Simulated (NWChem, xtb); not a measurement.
How methods differ on SiNH3Cl (SMILES [NH][SiH2]Cl)

SiNH3Cl: 6 atoms, total charge 0, spin state doublet. As SMILES, `[NH][SiH2]Cl`. Geometry: relaxed at PBE0-D4/def2-TZVP. This is one conformer, not always the lowest.

Quantity: the mean polarisability, in bohr³. The values are calculated.

| level | kind | program | value (bohr³) | CPU time |
| --- | --- | --- | --- | --- |
| GFN2-xTB | semi-empirical | xtb | 51.5 | — |
| GFN0-xTB | semi-empirical | xtb | 54.7 | — |
| UPBE/DGauss-DZVP | GGA | NWChem | 38.6 | 32 s |
| UPBE/MIDI! | GGA | NWChem | 35.0 | 22 s |
| UPBE/MINI | GGA | NWChem | 27.2 | 7.9 s |
| UPBE/SBKJC-VDZ (core potential) | GGA | NWChem | 35.4 | 12 s |
| UPBE/jorge-DZP | GGA | NWChem | 41.1 | 51 s |
| UPBE/LANL2DZ (core potential) | GGA | NWChem | 33.9 | 12 s |

The values span 27.2 to 54.7 bohr³. Without the sets that lack polarisation functions the rows with a basis span only 35.0 to 41.1 bohr³. CPU times are rough (shared hosts, several kinds of processor).

Hardware used for the timed runs behind this: one thread of AMD EPYC 9R45 (Zen 5). The machines were shared with other jobs.
